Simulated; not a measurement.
Two structures of CH$_{3}$NOS, closed shell, reached by relaxing down either side of one saddle point (PBE0-D4/def2-TZVP). Energies are electronic, without zero-point energy. Basis: def2-TZVPP and def2-QZVPP; cores frozen in the correlated methods. Extrapolation: Hartree–Fock as exp(−7.88 √X), correlation as X^−2.97. First:

H1  (1.352, -1.100, -0.684)
O2  (0.808, -0.989, 0.110)
C3  (0.018, 0.066, -0.136)
S4  (-1.059, 0.430, 1.213)
N5  (0.082, 0.691, -1.227)
H6  (-0.633, -0.564, 2.007)
H7  (-0.568, 1.466, -1.283)
(Å)

Second:

```
atom    x (Å)    y (Å)    z (Å)
  H1   0.9601  -0.0056  -1.6958
  O2   0.8214  -1.2418   0.4829
  C3   0.1690  -0.2886   0.1491
  S4  -1.0851   0.4659   1.1984
  N5   0.2810   0.3411  -1.0413
  H6  -0.8684  -0.4094   2.1888
  H7  -0.2779   1.1384  -1.2819
```

**Question.** Which bonds change from the first to the second?

**Answer.** CH₃NOS ([NH][C]([OH])[SH]) → CH₃NOS ([NH2][C]([O])[SH]); bonds formed: H1–N5; bonds broken: H1–O2.

**Question.** Give the saddle point's structure and its height above each. (An estimate is asked for; the value comes from the calculation.)

**Answer.** Computed: 142.2 kJ/mol above the first and 201.0 kJ/mol above the second (CCSD(T) at an estimated basis limit (MP2 extrapolated from triple and quadruple zeta, plus CCSD(T) − MP2 in triple zeta)).
```xyz
7
angstrom
H 1.0448 -0.5284 -1.0320
O 0.8387 -1.0475 0.1466
C 0.0275 -0.0612 0.0469
S -1.0898 0.4132 1.2924
N 0.1974 0.4910 -1.1190
H -0.7127 -0.5570 2.1388
H -0.3058 1.2898 -1.4737
```

The T1 diagnostic stays at or below 0.018.

Labels in which every atom is bracketed show which atoms are joined, not bond orders.

For scale, one of the runs: CCSD(T)/def2-TZVPP, 177 basis functions, launched by `dft run in.yaml --threads 2 --pin off --events-out ev --progress --plain --max-ram 4352MiB`. The run took 41 s on 2 CPU threads of an Arm Neoverse V1 (shared host), with 1.7 GiB of host memory at its peak.
